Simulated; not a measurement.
## Surface energy of the (10-10) face of hcp Tl at several levels of theory

No measured value is used here.

```
level (code)     value (J/m²)
---------------  ------------
LDA             0.43
PBE             0.24
PBEsol          0.35
r²SCAN           [?]
HSE06           0.26
```

Problem. What belongs in the gaps?

Solution. 
- r²SCAN, value (J/m²): 0.32

Density-functional levels without +SOC have no spin–orbit coupling. Computed faces are unreconstructed. HSE06: exact exchange on metals is sensitive to the k mesh and can open a false gap. Values are at the level's own equilibrium cell; HSE06 at the r²SCAN cell. The program's density-functional and Hartree–Fock values are scalar-relativistic unless marked +SOC, with PAW data made under PBE.
